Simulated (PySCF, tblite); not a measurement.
# CH₅N: changes of charge, part 2 of 2

tblite 0.8.0 and PySCF 2.14.0. Atoms count from 0.

## Step 12: Relaxing the molecule at PBE0-D3(BJ)/def2-SVP

This step treats CH5N+ (doublet), labelled `C[NH2+]` (the label fixes atoms and charge, not where charge and spin sit).

Job settings and geometry (Å):

```
{"job": {"xc": "PBE0", "basis": "def2-SVP", "d3": "d3bj", "grid": 1, "kind": "geom"}, "charge": 1, "multiplicity": 2}
C     -0.584478     0.085729    -0.021810
N      0.805116    -0.110092    -0.019521
H     -1.113980    -0.724186    -0.536106
H     -0.801574     1.063444    -0.532200
H     -0.948303     0.256400     1.015384
H      1.261170    -0.836794    -0.604953
H      1.427055     0.491186     0.547029
```

Standard output:

```text
step   0  E = -95.34972549  max force = 0.006523
step   1  E = -95.33894737  max force = 0.090267
step   2  E = -95.34785089  max force = 0.032069
step   3  E = -95.34951687  max force = 0.012065
step   4  E = -95.34986819  max force = 0.002504
step   5  E = -95.34987402  max force = 0.001355
step   6  E = -95.34988539  max force = 0.000150
optimisation converged
```

It took 7.2 s on 1 thread of Arm Neoverse V1, shared host.

Relaxation path: (the energy doesn't fall at every step)

```
step  energy from step 0 (eV)  largest force component (eV/Å)
   0                   0.0000                          0.3354
   1                   0.2933                          4.6417
   2                   0.0510                          1.6491
   3                   0.0057                          0.6204
   4                  -0.0039                          0.1288
   5                  -0.0040                          0.0697
   6                  -0.0044                          0.0077
```

Distances of close pairs at the start and the end, largest changes first:

```
 bond  before (Å)  after (Å)  change (Å)
N1–H5       1.039      1.027      -0.011
N1–H6       1.034      1.028      -0.006
C0–H3       1.124      1.118      -0.006
C0–H4       1.112      1.110      -0.003
C0–N1       1.403      1.403      -0.000
C0–H2       1.096      1.096      -0.000
```

The next job starts from the end point, and lists it.

```
                         at the end point                  value
  point group (found at 0.08 Å tolerance)                     C1
rotational constants (GHz, main isotopes)  105.2, 24.064, 22.242
                                     ⟨S²⟩                  0.755
```

## Step 13: Harmonic vibrations (CH5N+ (doublet), C[NH2+]): PBE0-D3(BJ)/def2-SVP

Job settings and geometry (Å):

```
{"job": {"xc": "PBE0", "basis": "def2-SVP", "d3": "d3bj", "grid": 2, "kind": "hessian"}, "charge": 1, "multiplicity": 2}
C     -0.583523     0.092329    -0.033803
N      0.804754    -0.110259    -0.006619
H     -1.112519    -0.748239    -0.496823
H     -0.795878     1.033772    -0.598835
H     -0.953748     0.315329     0.988330
H      1.255886    -0.894374    -0.493561
H      1.429952     0.537344     0.489400
```

Standard output:

```text
coarse grid: 5248 points
cycle   1  E = -95.3235292179  dE =  3.131e-01  |g| = 1.750e-01  |ddm| = 1.634e+00
cycle   2  E = -95.3231459231  dE =  3.833e-04  |g| = 2.003e-01  |ddm| = 3.337e-01
cycle   3  E = -95.3417211085  dE = -1.858e-02  |g| = 3.096e-02  |ddm| = 1.485e-01
cycle   4  E = -95.3421884840  dE = -4.674e-04  |g| = 1.103e-02  |ddm| = 2.999e-02
cycle   5  E = -95.3422611589  dE = -7.267e-05  |g| = 4.614e-03  |ddm| = 1.161e-02
cycle   6  E = -95.3422777821  dE = -1.662e-05  |g| = 9.748e-04  |ddm| = 6.311e-03
cycle   7  E = -95.3422787322  dE = -9.501e-07  |g| = 2.037e-04  |ddm| = 1.555e-03
final grid: 49064 points
cycle   8  E = -95.3498875599  dE = -1.307e-05  |g| = 3.327e-03  |ddm| = 8.146e-03
cycle   9  E = -95.3498875264  dE =  3.352e-08  |g| = 3.429e-03  |ddm| = 5.182e-03
cycle  10  E = -95.3498931420  dE = -5.616e-06  |g| = 2.174e-04  |ddm| = 2.580e-03
cycle  11  E = -95.3498931642  dE = -2.221e-08  |g| = 1.168e-04  |ddm| = 2.309e-04
cycle  12  E = -95.3498931707  dE = -6.490e-09  |g| = 1.954e-05  |ddm| = 8.679e-05
cycle  13  E = -95.3498931711  dE = -4.275e-10  |g| = 4.272e-06  |ddm| = 3.491e-05
cycle  14  E = -95.3498931711  dE = -2.638e-11  |g| = 7.584e-07  |ddm| = 9.946e-06
converged SCF energy = -95.3498931711

mode    cm-1
  1     -58.8
  2     718.0
  3     899.2
  4     990.5
  5    1103.9
  6    1230.0
  7    1307.0
  8    1368.8
  9    1455.7
 10    1599.4
 11    2923.2
 12    3027.7
 13    3221.5
 14    3465.9
 15    3579.6
ZPE 161.191  H(298)-E 173.949  G(298)-E 97.717 kJ/mol  S 255.68 J/(mol K)
```

It took 28 s on 1 thread of Arm Neoverse V1, shared host; peak memory 0.81 GiB.

Zero-point energy 161.19 kJ/mol (xTB gave 152.59). The log holds an imaginary mode, so this geometry is no minimum and the value is not that of one.

## Step 14: Single point (CH5N): wB97X-D3(BJ)/ma-def2-TZVP

Geometry: PBE0-D3(BJ)/def2-SVP, that of another charge or spin state.

Settings changed since step 13:

```diff
@@ -1,2 +1,2 @@
-{"job": {"xc": "PBE0", "basis": "def2-SVP", "d3": "d3bj", "grid": 2, "kind": "hessian"}, "charge": 1, "multiplicity": 2}
+{"job": {"kind": "sp", "xc": "wB97X", "basis": "ma-def2-TZVP", "d3": "d3bj", "grid": 2}, "charge": 0, "multiplicity": 1}
 C     -0.583523     0.092329    -0.033803
```

Standard output:

```text
coarse grid: 5248 points
cycle   1  E = -95.9210070529  dE =  3.432e-02  |g| = 2.601e-01  |ddm| = 1.598e+00
cycle   2  E = -95.9272498075  dE = -6.243e-03  |g| = 2.293e-01  |ddm| = 2.762e-01
cycle   3  E = -95.9370105576  dE = -9.761e-03  |g| = 1.612e-02  |ddm| = 1.076e-01
cycle   4  E = -95.9371293165  dE = -1.188e-04  |g| = 3.284e-03  |ddm| = 2.457e-02
cycle   5  E = -95.9371377315  dE = -8.415e-06  |g| = 6.808e-04  |ddm| = 8.057e-03
final grid: 49064 points
cycle   6  E = -95.9286467818  dE = -2.158e-05  |g| = 1.916e-03  |ddm| = 1.642e-02
cycle   7  E = -95.9286472565  dE = -4.747e-07  |g| = 1.420e-03  |ddm| = 2.241e-03
cycle   8  E = -95.9286476561  dE = -3.996e-07  |g| = 2.049e-04  |ddm| = 7.620e-04
cycle   9  E = -95.9286476675  dE = -1.142e-08  |g| = 8.829e-05  |ddm| = 2.587e-04
cycle  10  E = -95.9286476693  dE = -1.746e-09  |g| = 1.554e-05  |ddm| = 6.185e-05
converged SCF energy = -95.9286476693
```

Wall time 1.4 s (1 thread of Arm Neoverse V1, shared host).

## Step 15: Single point (CH₅N+ (doublet), C[NH2+]): wB97X-D3(BJ)/ma-def2-TZVP

Geometry: PBE0-D3(BJ)/def2-SVP.

Settings changed since step 14:

```diff
@@ -1,2 +1,2 @@
-{"job": {"kind": "sp", "xc": "wB97X", "basis": "ma-def2-TZVP", "d3": "d3bj", "grid": 2}, "charge": 0, "multiplicity": 1}
+{"job": {"kind": "sp", "xc": "wB97X", "basis": "ma-def2-TZVP", "d3": "d3bj", "grid": 2}, "charge": 1, "multiplicity": 2}
 C     -0.583523     0.092329    -0.033803
```

Standard output:

```text
final grid: 49064 points
cycle   1  E = -95.5660816348  dE = -2.619e-02  |g| = 3.293e-01  |ddm| = 3.583e-01
cycle   2  E = -95.5772614004  dE = -1.118e-02  |g| = 2.771e-01  |ddm| = 2.576e-01
cycle   3  E = -95.6072898366  dE = -3.003e-02  |g| = 1.335e-02  |ddm| = 1.220e-01
cycle   4  E = -95.6074911952  dE = -2.014e-04  |g| = 8.469e-03  |ddm| = 1.402e-02
cycle   5  E = -95.6075745602  dE = -8.336e-05  |g| = 2.833e-03  |ddm| = 9.196e-03
cycle   6  E = -95.6075959100  dE = -2.135e-05  |g| = 7.012e-04  |ddm| = 6.059e-03
cycle   7  E = -95.6075970561  dE = -1.146e-06  |g| = 2.040e-04  |ddm| = 1.365e-03
cycle   8  E = -95.6075971330  dE = -7.688e-08  |g| = 5.389e-05  |ddm| = 3.696e-04
cycle   9  E = -95.6075971392  dE = -6.187e-09  |g| = 1.494e-05  |ddm| = 1.194e-04
converged SCF energy = -95.6075971392
```

Wall time 2.9 s (1 thread of Arm Neoverse V1, shared host).

## Step 16: Single point (CH₅N): wB97X-D3(BJ)/ma-def2-TZVP in acetonitrile

Geometry: PBE0-D3(BJ)/def2-SVP.

Job settings and geometry (Å):

```
{"job": {"kind": "sp", "xc": "wB97X", "basis": "ma-def2-TZVP", "d3": "d3bj", "grid": 2, "solvent": "acetonitrile"}, "charge": 0, "multiplicity": 1}
C     -0.551264     0.092027    -0.038787
N      0.865088    -0.068764    -0.286190
H     -1.123929    -0.589768    -0.687920
H     -0.863863     1.113536    -0.308995
H     -0.891357    -0.087770     1.003381
H      1.164729    -1.010593    -0.043493
H      1.403996     0.558845     0.306577
```

Standard output:

```text
final grid: 49064 points
cycle   1  E = -95.9467625535  dE = -7.131e-04  |g| = 1.443e-02  |ddm| = 2.348e-01
cycle   2  E = -95.9468506587  dE = -8.811e-05  |g| = 1.030e-02  |ddm| = 7.575e-02
cycle   3  E = -95.9468771308  dE = -2.647e-05  |g| = 3.026e-03  |ddm| = 1.803e-02
cycle   4  E = -95.9468853074  dE = -8.177e-06  |g| = 8.114e-04  |ddm| = 2.223e-02
cycle   5  E = -95.9468860086  dE = -7.012e-07  |g| = 2.236e-04  |ddm| = 5.153e-03
cycle   6  E = -95.9468860469  dE = -3.826e-08  |g| = 9.442e-05  |ddm| = 5.726e-04
cycle   7  E = -95.9468860539  dE = -6.980e-09  |g| = 1.214e-05  |ddm| = 3.613e-04
converged SCF energy = -95.9468860539
```

It took 1.6 s on 1 thread of Arm Neoverse V1, shared host.

## Step 17: Single point (CH5N+ (doublet), C[NH2+]): wB97X-D3(BJ)/ma-def2-TZVP in acetonitrile

Geometry: PBE0-D3(BJ)/def2-SVP.

Job settings and geometry (Å):

```
{"job": {"kind": "sp", "xc": "wB97X", "basis": "ma-def2-TZVP", "d3": "d3bj", "grid": 2, "solvent": "acetonitrile"}, "charge": 1, "multiplicity": 2}
C     -0.583523     0.092329    -0.033803
N      0.804754    -0.110259    -0.006619
H     -1.112519    -0.748239    -0.496823
H     -0.795878     1.033772    -0.598835
H     -0.953748     0.315329     0.988330
H      1.255886    -0.894374    -0.493561
H      1.429952     0.537344     0.489400
```

Standard output:

```text
final grid: 49064 points
cycle   1  E = -95.7212602397  dE = -6.692e-04  |g| = 9.296e-03  |ddm| = 5.186e-02
cycle   2  E = -95.7213355073  dE = -7.527e-05  |g| = 5.570e-03  |ddm| = 1.511e-02
cycle   3  E = -95.7213567124  dE = -2.121e-05  |g| = 2.350e-03  |ddm| = 4.175e-03
cycle   4  E = -95.7213665720  dE = -9.860e-06  |g| = 7.121e-04  |ddm| = 4.141e-03
cycle   5  E = -95.7213681197  dE = -1.548e-06  |g| = 2.920e-04  |ddm| = 1.365e-03
cycle   6  E = -95.7213683012  dE = -1.814e-07  |g| = 8.379e-05  |ddm| = 6.022e-04
cycle   7  E = -95.7213683100  dE = -8.774e-09  |g| = 1.734e-05  |ddm| = 1.358e-04
converged SCF energy = -95.7213683100
```

Run time: 2.6 s. Hardware: 1 thread of Arm Neoverse V1, shared host.

## Step 18: Changes of charge: wB97X-D3(BJ)/ma-def2-TZVP

This step combines the energies above: geometries from PBE0-D3(BJ)/def2-SVP, zero-point and thermal terms from PBE0-D3(BJ)/def2-SVP.

Job settings and geometry (Å):

```
{"job": {"kind": "rx", "dirs": [1], "geom": {"xc": "PBE0", "basis": "def2-SVP", "d3": "d3bj", "grid": 1}, "hess": 1, "level": {"xc": "wB97X", "basis": "ma-def2-TZVP", "d3": "d3bj", "solvents": ["acetonitrile"]}}, "charge": 0, "multiplicity": 1}
C     -0.551264     0.092027    -0.038787
N      0.865088    -0.068764    -0.286190
H     -1.123929    -0.589768    -0.687920
H     -0.863863     1.113536    -0.308995
H     -0.891357    -0.087770     1.003381
H      1.164729    -1.010593    -0.043493
H      1.403996     0.558845     0.306577
```

Output (the driver's rows laid out field by field):

```text
ionisation and electron attachment, wB97X-D3(BJ)/ma-def2-TZVP // PBE0-D3(BJ)/def2-SVP

row 1
  change                  oxidation
  charge                  1
  multiplicity            2
  vertical_ev             9.7549
  vertical_s2             0.754
  formula                 CH5N
  smiles                  C[NH2+]
  kept                    yes
  pieces                  1
  point_group             C1
  faults                  imaginary_mode
  adiabatic_electronic_ev 9.0525
  adiabatic_ev            8.9756
  free_energy_ev          8.9408
  s2                      0.755
  bonds_moved             0 1 1.447 1.403; 0 3 1.102 1.118; 1 6 1.018 1.028; 1 5 1.018 1.027
  spin_on                 1 N 0.896; 3 H 0.09
  charge_moved            1 N 0.485; 4 H 0.133; 5 H 0.112; 6 H 0.108
  vertical_back_ev        8.7362
  relaxation_parent_ev    0.3163
  relaxation_ion_ev       0.7023
  reorganisation_ev       1.0186
  solution                solvent acetonitrile, absolute_potential_v 6.0249, solvation_parent_kj -17.36, solvation_ion_kj -298.71
```

Run time: 96 s. Hardware: 1 thread of Arm Neoverse V1, shared host.

Energy taken up on oxidation, or given off on reduction (eV; adiabatic with zero-point energy):

```
                    change  product  vertical  adiabatic  free energy  reorganisation  ⟨S²⟩
oxidation (multiplicity 2)  C[NH2+]      9.75       8.98         8.94            1.02  0.76
```

On oxidation to multiplicity 2 charge changes most on N1 (+0.48 e), H4 (+0.13 e), H5 (+0.11 e); the spin sits on N1 (0.90), H3 (0.09); the bond C0–N1 goes from 1.447 to 1.403 Å; the absolute potential is 6.02 V in acetonitrile.

The driver flags rows whose values are rough: an imaginary mode (oxidation).

## Step 19: What came out

This closing draws on all 2 parts.

| quantity | value |
| --- | --- |
| strongest single infrared mode (GFN2-xTB) | 916 cm⁻¹, 149 km/mol |
| zero-point energy (GFN2-xTB) | 39.2 kcal/mol |
| point group | Cs |
| rotational constants (main isotopes) | 102.97, 23.03, 22.13 GHz |
| ionisation energy (wB97X-D3(BJ)/ma-def2-TZVP) | vertical 9.75 eV, adiabatic 8.98 eV |

What this shows: The strongest single mode, at 916 cm⁻¹, is carried by H6, H5, N1, H4. GFN2-xTB is a fitted tight-binding method: band positions and strengths are rough. Its intensities can rank the bands wrongly. Relaxing lowered the energy by 0.016 eV in 2 steps; the close pair that moved most is C0–H2, from 1.089 to 1.102 Å (PBE0/def2-SVP). At wB97X-D3(BJ)/ma-def2-TZVP, relaxation with the zero-point term after oxidation moves the energy taken up from 9.75 eV (vertical) to 8.98 eV (adiabatic, with zero-point energy). The driver flags rows whose values are rough: an imaginary mode (oxidation).
